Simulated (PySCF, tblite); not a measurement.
# C₃H₈S: protonation, part 2 of 2

tblite 0.8.0 and PySCF 2.14.0. Atoms count from 0. Earlier steps stand in the parts before.

## (8) Harmonic vibrations with GFN2-xTB

Job settings and geometry (Å):

```
{"job": {"kind": "ir", "xc": "GFN2-xTB", "basis": "xTB"}, "charge": 1, "multiplicity": 1}
C     -1.510553    -0.164566    -0.056182
C     -0.045274    -0.557712     0.114451
C      0.830478     0.614346    -0.288981
S      2.632544     0.298004    -0.080127
H     -1.722563     0.112601    -1.084972
H     -1.767083     0.670101     0.590060
H     -2.145690    -1.004951     0.207139
H      0.170057    -1.426843    -0.510432
H      0.134672    -0.827351     1.157372
H      0.618985     1.500014     0.311902
H      0.699075     0.873451    -1.340573
H      2.563855    -0.238481     1.161378
H      2.659670    -0.920365    -0.670841
```

Log:

```text
mode    cm-1     km/mol
  1     100.6      0.83
  2     177.2     37.02
  3     222.5      2.36
  4     234.6      4.23
  5     347.0      9.31
  6     659.6     16.06
  7     674.9      0.10
  8     781.4     13.22
  9     792.3     20.37
 10     893.0      0.02
 11     937.8     12.94
 12    1060.9      3.67
 13    1068.6      3.61
 14    1091.9      1.93
 15    1120.1     11.17
 16    1199.7      1.11
 17    1221.2      8.49
 18    1245.4      7.77
 19    1307.6      1.65
 20    1414.9      8.68
 21    1418.2     13.28
 22    1473.9      1.05
 23    1481.9     16.19
 24    1483.2      8.72
 25    2278.2     32.37
 26    2285.0     39.07
 27    2982.0     15.03
 28    2990.5     14.92
 29    3004.2      0.06
 30    3008.5      0.56
 31    3060.0      9.31
 32    3060.3     14.39
 33    3068.7      0.68
ZPE 287.976  H(298)-E 306.932  G(298)-E 211.164 kJ/mol  S 321.21 J/(mol K)
```

The strongest bands and the atoms that carry them (share of the mass-weighted mode):

```tsv
cm⁻¹	km/mol	atoms
177	37.0	H12 37 %, H11 37 %
660	16.1	C2 52 %, S3 25 %
792	20.4	H7 22 %, H8 22 %, H9 11 %, H10 11 %
1482	16.2	H6 49 %, H4 28 %, H5 18 %
2278	32.4	H12 50 %, H11 47 %
2285	39.1	H11 50 %, H12 47 %
2982	15.0	H8 56 %, H7 26 %
2990	14.9	H7 58 %, H8 31 %
```

## (9) Geometry optimisation at PBE0-D3(BJ)/def2-SVP

This step treats C3H9S+, `CCC[SH2+]`.

Settings changed since step 8:

```diff
@@ -1,2 +1,2 @@
-{"job": {"kind": "ir", "xc": "GFN2-xTB", "basis": "xTB"}, "charge": 1, "multiplicity": 1}
+{"job": {"xc": "PBE0", "basis": "def2-SVP", "d3": "d3bj", "grid": 1, "kind": "geom"}, "charge": 1, "multiplicity": 1}
 C     -1.510553    -0.164566    -0.056182
```

Log:

```text
step   0  E = -517.14804890  max force = 0.011335
step   1  E = -517.14965087  max force = 0.002569
step   2  E = -517.14967315  max force = 0.000498
step   3  E = -517.14967168  max force = 0.000184
optimisation converged
```

It took 10 s on 1 thread of Arm Neoverse V2, shared host.

Along the way:

```tsv
step	energy from step 0 (eV)	largest force component (eV/Å)
0	0.0000	0.5829
1	-0.0436	0.1321
2	-0.0442	0.0256
3	-0.0442	0.0095
```

Distances of close pairs at the start and the end, largest changes first:

```tsv
bond	before (Å)	after (Å)	change (Å)
C0–H5	1.086	1.100	+0.014
C0–H4	1.086	1.100	+0.014
C0–H6	1.086	1.099	+0.013
C2–H9	1.091	1.102	+0.011
C1–H7	1.092	1.103	+0.011
C2–H10	1.091	1.102	+0.011
C1–H8	1.092	1.103	+0.011
S3–H11	1.354	1.361	+0.007
```

The final coordinates are the input of the step that follows.

```tsv
at the end point	value
point group (found at 0.08 Å tolerance)	Cs
rotational constants (GHz, main isotopes)	21.867, 2.304, 2.207
```

## (10) Harmonic vibrations (C₃H₉S+): PBE0-D3(BJ)/def2-SVP

Job settings and geometry (Å):

```
{"job": {"xc": "PBE0", "basis": "def2-SVP", "d3": "d3bj", "grid": 2, "kind": "hessian"}, "charge": 1, "multiplicity": 1}
C     -1.537665    -0.151441    -0.077456
C     -0.078676    -0.545362     0.115771
C      0.834819     0.602336    -0.264866
S      2.628668     0.264921    -0.073421
H     -1.752919     0.109490    -1.124261
H     -1.814127     0.703888     0.556699
H     -2.189026    -0.992860     0.196287
H      0.157938    -1.428339    -0.502056
H      0.098754    -0.828444     1.167269
H      0.685903     1.507035     0.347277
H      0.749714     0.901885    -1.322390
H      2.630954    -0.267251     1.178957
H      2.702775    -0.946173    -0.689494
```

Log:

```text
coarse grid: 10464 points
cycle   1  E = -517.0609682404  dE =  4.431e-01  |g| = 3.299e-01  |ddm| = 3.281e+00
cycle   2  E = -517.0632437530  dE = -2.276e-03  |g| = 3.428e-01  |ddm| = 1.030e+00
cycle   3  E = -517.0962666368  dE = -3.302e-02  |g| = 4.003e-02  |ddm| = 4.468e-01
cycle   4  E = -517.0966520902  dE = -3.855e-04  |g| = 1.330e-02  |ddm| = 5.242e-02
cycle   5  E = -517.0966953638  dE = -4.327e-05  |g| = 4.197e-03  |ddm| = 1.711e-02
cycle   6  E = -517.0966998696  dE = -4.506e-06  |g| = 9.824e-04  |ddm| = 4.952e-03
final grid: 93720 points
cycle   7  E = -517.1496699488  dE = -1.815e-05  |g| = 7.321e-03  |ddm| = 2.473e-02
cycle   8  E = -517.1496625951  dE =  7.354e-06  |g| = 8.967e-03  |ddm| = 1.661e-02
cycle   9  E = -517.1496843790  dE = -2.178e-05  |g| = 4.388e-04  |ddm| = 9.492e-03
cycle  10  E = -517.1496844290  dE = -5.006e-08  |g| = 1.415e-04  |ddm| = 6.340e-04
cycle  11  E = -517.1496844341  dE = -5.070e-09  |g| = 2.483e-05  |ddm| = 1.419e-04
cycle  12  E = -517.1496844342  dE = -1.451e-10  |g| = 7.959e-06  |ddm| = 3.175e-05
cycle  13  E = -517.1496844343  dE = -1.808e-11  |g| = 1.114e-06  |ddm| = 1.007e-05
converged SCF energy = -517.1496844343

mode    cm-1
  1     119.1
  2     199.5
  3     221.3
  4     249.3
  5     352.9
  6     638.0
  7     683.9
  8     777.2
  9     822.9
 10     906.3
 11     922.2
 12    1066.0
 13    1126.6
 14    1135.8
 15    1182.2
 16    1247.0
 17    1274.9
 18    1311.7
 19    1358.2
 20    1403.6
 21    1435.8
 22    1461.8
 23    1469.1
 24    1476.9
 25    2640.4
 26    2660.7
 27    3060.1
 28    3071.9
 29    3091.6
 30    3116.2
 31    3162.7
 32    3171.3
 33    3181.3
ZPE 299.057  H(298)-E 317.690  G(298)-E 222.625 kJ/mol  S 318.85 J/(mol K)
```

Wall time 2.2 min (1 thread of Arm Neoverse V2, shared host); peak memory 1.6 GiB.

Zero-point energy 299.06 kJ/mol (xTB gave 287.98).

## (11) Single point (C₃H₉S+): wB97X-D3(BJ)/def2-TZVP

Geometry: PBE0-D3(BJ)/def2-SVP.

Settings changed since step 10:

```diff
@@ -1,2 +1,2 @@
-{"job": {"xc": "PBE0", "basis": "def2-SVP", "d3": "d3bj", "grid": 2, "kind": "hessian"}, "charge": 1, "multiplicity": 1}
+{"job": {"kind": "sp", "xc": "wB97X", "basis": "def2-TZVP", "d3": "d3bj", "grid": 2}, "charge": 1, "multiplicity": 1}
 C     -1.537665    -0.151441    -0.077456
```

Log:

```text
coarse grid: 10464 points
cycle   1  E = -517.7482997830  dE =  6.417e-01  |g| = 3.645e-01  |ddm| = 2.332e+00
cycle   2  E = -517.7867449168  dE = -3.845e-02  |g| = 2.007e-01  |ddm| = 5.336e-01
cycle   3  E = -517.7954249209  dE = -8.680e-03  |g| = 3.881e-02  |ddm| = 1.668e-01
cycle   4  E = -517.7958444472  dE = -4.195e-04  |g| = 1.431e-02  |ddm| = 5.459e-02
cycle   5  E = -517.7958971454  dE = -5.270e-05  |g| = 3.188e-03  |ddm| = 1.513e-02
cycle   6  E = -517.7959012043  dE = -4.059e-06  |g| = 1.035e-03  |ddm| = 5.916e-03
final grid: 93720 points
cycle   7  E = -517.7892092437  dE = -3.677e-05  |g| = 3.463e-03  |ddm| = 2.563e-02
cycle   8  E = -517.7892106399  dE = -1.396e-06  |g| = 2.611e-03  |ddm| = 4.044e-03
cycle   9  E = -517.7892120939  dE = -1.454e-06  |g| = 2.027e-04  |ddm| = 1.780e-03
cycle  10  E = -517.7892121119  dE = -1.801e-08  |g| = 1.015e-04  |ddm| = 4.069e-04
cycle  11  E = -517.7892121150  dE = -3.044e-09  |g| = 2.209e-05  |ddm| = 1.080e-04
converged SCF energy = -517.7892121150
```

Wall time 5.7 s (1 thread of Arm Neoverse V2, shared host); peak memory 0.64 GiB.

## (12) Single point (C3H8S): wB97X-D3(BJ)/def2-TZVP in acetone

Geometry: PBE0-D3(BJ)/def2-SVP.

Job settings and geometry (Å):

```
{"job": {"kind": "sp", "xc": "wB97X", "basis": "def2-TZVP", "d3": "d3bj", "grid": 2, "solvent": "acetone"}, "charge": 0, "multiplicity": 1}
C     -1.577634    -0.158074    -0.042190
C     -0.108964    -0.538704     0.070061
C      0.821549     0.612797    -0.274781
S      2.590177     0.190888    -0.239598
H     -1.834609     0.151961    -1.067795
H     -1.830114     0.678486     0.629021
H     -2.230245    -1.003701     0.221939
H      0.121406    -1.390452    -0.590697
H      0.111687    -0.883369     1.095331
H      0.637671     1.481767     0.377359
H      0.645133     0.954501    -1.307742
H      2.654109    -0.098920     1.078216
```

Log:

```text
final grid: 88352 points
cycle   1  E = -517.4766732351  dE = -5.681e-04  |g| = 1.198e-02  |ddm| = 1.135e-01
cycle   2  E = -517.4767400889  dE = -6.685e-05  |g| = 6.513e-03  |ddm| = 4.200e-02
cycle   3  E = -517.4767529399  dE = -1.285e-05  |g| = 2.324e-03  |ddm| = 1.163e-02
cycle   4  E = -517.4767564346  dE = -3.495e-06  |g| = 6.726e-04  |ddm| = 1.079e-02
cycle   5  E = -517.4767566624  dE = -2.277e-07  |g| = 1.792e-04  |ddm| = 2.500e-03
cycle   6  E = -517.4767566747  dE = -1.239e-08  |g| = 3.639e-05  |ddm| = 4.775e-04
cycle   7  E = -517.4767566757  dE = -9.393e-10  |g| = 1.231e-05  |ddm| = 1.604e-04
converged SCF energy = -517.4767566757
```

Wall time 5.4 s (1 thread of Arm Neoverse V2, shared host); peak memory 0.71 GiB.

## (13) Single point (C₃H₉S+): wB97X-D3(BJ)/def2-TZVP in acetone

Geometry: PBE0-D3(BJ)/def2-SVP.

Job settings and geometry (Å):

```
{"job": {"kind": "sp", "xc": "wB97X", "basis": "def2-TZVP", "d3": "d3bj", "grid": 2, "solvent": "acetone"}, "charge": 1, "multiplicity": 1}
C     -1.537665    -0.151441    -0.077456
C     -0.078676    -0.545362     0.115771
C      0.834819     0.602336    -0.264866
S      2.628668     0.264921    -0.073421
H     -1.752919     0.109490    -1.124261
H     -1.814127     0.703888     0.556699
H     -2.189026    -0.992860     0.196287
H      0.157938    -1.428339    -0.502056
H      0.098754    -0.828444     1.167269
H      0.685903     1.507035     0.347277
H      0.749714     0.901885    -1.322390
H      2.630954    -0.267251     1.178957
H      2.702775    -0.946173    -0.689494
```

Log:

```text
final grid: 93720 points
cycle   1  E = -517.8869227386  dE = -2.015e-03  |g| = 1.889e-02  |ddm| = 1.945e-01
cycle   2  E = -517.8871130137  dE = -1.903e-04  |g| = 9.405e-03  |ddm| = 5.884e-02
cycle   3  E = -517.8871428664  dE = -2.985e-05  |g| = 3.670e-03  |ddm| = 1.544e-02
cycle   4  E = -517.8871507328  dE = -7.866e-06  |g| = 9.733e-04  |ddm| = 1.180e-02
cycle   5  E = -517.8871510972  dE = -3.644e-07  |g| = 1.927e-04  |ddm| = 2.154e-03
cycle   6  E = -517.8871511139  dE = -1.677e-08  |g| = 7.763e-05  |ddm| = 5.248e-04
cycle   7  E = -517.8871511166  dE = -2.631e-09  |g| = 1.642e-05  |ddm| = 2.123e-04
converged SCF energy = -517.8871511166
```

Wall time 6 s (1 thread of Arm Neoverse V2, shared host); peak memory 0.75 GiB.

## (14) Protonation: wB97X-D3(BJ)/def2-TZVP

This step combines the energies above: geometries from PBE0-D3(BJ)/def2-SVP, zero-point and thermal terms from PBE0-D3(BJ)/def2-SVP.

Job settings and geometry (Å):

```
{"job": {"kind": "pa", "geom": {"xc": "PBE0", "basis": "def2-SVP", "d3": "d3bj", "grid": 1}, "hess": 1, "level": {"xc": "wB97X", "basis": "def2-TZVP", "d3": "d3bj", "solvents": ["acetone"]}}, "charge": 0, "multiplicity": 1}
C     -1.577634    -0.158074    -0.042190
C     -0.108964    -0.538704     0.070061
C      0.821549     0.612797    -0.274781
S      2.590177     0.190888    -0.239598
H     -1.834609     0.151961    -1.067795
H     -1.830114     0.678486     0.629021
H     -2.230245    -1.003701     0.221939
H      0.121406    -1.390452    -0.590697
H      0.111687    -0.883369     1.095331
H      0.637671     1.481767     0.377359
H      0.645133     0.954501    -1.307742
H      2.654109    -0.098920     1.078216
```

Output (the driver's rows laid out field by field):

```text
protonation site by site, wB97X-D3(BJ)/def2-TZVP // PBE0-D3(BJ)/def2-SVP

row 1
  formula                 C3H9S
  charge                  1
  multiplicity            1
  smiles                  CCC[SH2+]
  kept                    yes
  pieces                  1
  point_group             Cs
  atom                    3
  element                 S
  electronic              833.3
  enthalpy                811.92
  free_energy             780.67
  solution                acetone 1024.86
  share_gas               1.0
  share_solution          acetone 1.0
```

Run time: 4.6 min. Hardware: 1 thread of Arm Neoverse V2, shared host; peak memory 0.75 GiB.

Energy given off on adding a proton (kJ/mol, gas phase, 298 K for the thermal columns):

```tsv
site	product	electronic	enthalpy	free energy
S3	CCC[SH2+]	833.3	811.9	780.7
```

Free energies in a continuum (kJ/mol, same sign; the bare proton is left unsolvated, so these are no solution acidities or basicities): acetone: S3 1024.9.

## (15) Results

The summary covers parts 1 to 2.

| quantity | value |
| --- | --- |
| strongest single infrared mode (GFN2-xTB) | 2433 cm⁻¹, 136 km/mol |
| zero-point energy (GFN2-xTB) | 63.6 kcal/mol |
| point group | C1 |
| rotational constants (main isotopes) | 24.08, 2.34, 2.25 GHz |
| proton affinity (−ΔH), S3 (wB97X-D3(BJ)/def2-TZVP) | 811.9 kJ/mol |

In words: No mode is imaginary among the 30: a minimum at this level. The strongest single mode, at 2433 cm⁻¹, moves mainly H11. GFN2-xTB is a fitted tight-binding method: band positions and strengths are rough. Its intensities can rank the bands wrongly. Relaxing lowered the energy by 0.039 eV in 3 steps; the close pair that moved most is S3–H11, from 1.332 to 1.351 Å (PBE0/def2-SVP). The proton affinity (−ΔH) at S3 is 811.9 kJ/mol at wB97X-D3(BJ)/def2-TZVP; zero-point and thermal terms move it by -21.4 kJ/mol from the electronic value.
